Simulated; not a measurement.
## C2HF2 (SMILES [CH]=C(F)F): the energy to break a bond

C2HF2: 5 atoms, total charge 0, spin state doublet. As SMILES, `[CH]=C(F)F`. Geometry: optimised at r2SCAN/def2-SVP.

```xyz
5

C    -0.0257    0.9218   -0.0123
C     0.1667   -0.3714    0.1274
F     1.0489   -0.9206    0.9370
F    -0.4948   -1.3169   -0.5225
H    -0.6451    1.6133   -0.5711
```

Wanted: the dissociation energy of the H5–C1 bond into doublet H and singlet C2F2 (shapes relaxed at r2SCAN/def2-SVP, no zero-point term). 1 Eh = 2625.50 kJ/mol = 27.2114 eV. Totals in Eh; open shells run unrestricted unless said.

| level | program | C2HF2 | doublet H | singlet C2F2 |
| --- | --- | --- | --- | --- |
| USVWN5/def2-TZVPP | unnamed code | -274.529207 | -0.478344 | -273.858091 |
| UPBE/def2-TZVPP | unnamed code | -276.211819 | -0.499616 | -275.535550 |
| U-wB97M-V/def2-TZVPP | unnamed code | -276.415762 | -0.494111 | -275.752648 |

Question: Work out the dissociation energy at each level.

Answer: 
1. USVWN5/def2-TZVPP: (-0.478344) + (-273.858091) − (-274.529207) = 0.192772 Eh = 506.1 kJ/mol = 5.25 eV.
2. UPBE/def2-TZVPP: (-0.499616) + (-275.535550) − (-276.211819) = 0.176653 Eh = 463.8 kJ/mol = 4.81 eV.
3. U-wB97M-V/def2-TZVPP: (-0.494111) + (-275.752648) − (-276.415762) = 0.169003 Eh = 443.7 kJ/mol = 4.60 eV.

The levels span 444 to 506 kJ/mol; no measured value is set beside them. A fragment with an even electron count was run as a singlet and may have a lower triplet. A bond enthalpy at 298 K also holds the loss of zero-point energy and thermal terms.

Timing: 9 timed runs behind this needed 0.06 to 14 s of wall time each (median 3.3 s), on one thread of Arm Neoverse V1. Launch command of the longest: `dft run input.yaml --threads 1 --pin off --max-ram 3480MiB --events-out events.jsonl --progress --plain --runs-dir runs`. The hosts were shared, so the times are rough. The program was a development build.
